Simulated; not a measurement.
C₅⁺. The state is a doublet with charge 1. Geometry PBE-D4/def2-SVP; atoms count from 1.

```xyz
5

C    -0.0005   -0.0003   -0.0015
C     0.5453   -2.5140    0.2682
C     0.2740   -1.2649    0.1350
C    -0.2741    1.2649   -0.1346
C    -0.5447    2.5142   -0.2671
```

The charge 1 doublet is spin-contaminated (final ⟨S²⟩ up to 1.20, 0.75 for a pure state). The structure comes from a short search, and lower isomers may exist.

**Question.** Estimate the Mulliken populations from the PBE0/def2-TZVP orbitals of the program.

**Answer.** 
| atom | charge (e) | spin (α − β) |
| --- | --- | --- |
| C1 | 0.19 | 0.25 |
| C2 | 0.11 | -0.35 |
| C3 | 0.19 | -0.29 |
| C4 | 0.07 | -0.31 |
| C5 | 0.43 | 1.70 |
Mulliken values and Mayer orders depend strongly on the basis.

**Question.** Where does the spin sit?

**Answer.** Summed by element: C 1.00, of 1 unpaired in all. Largest on single atoms: C5 1.70, C2 -0.35, C4 -0.31.

**Question.** And the Mayer bond orders between bonded heavy atoms (over 0.3)?

**Answer.** C1–C3 2.09 (1.30 Å); C1–C4 1.68 (1.30 Å); C2–C3 1.29 (1.29 Å); C4–C5 2.18 (1.29 Å).
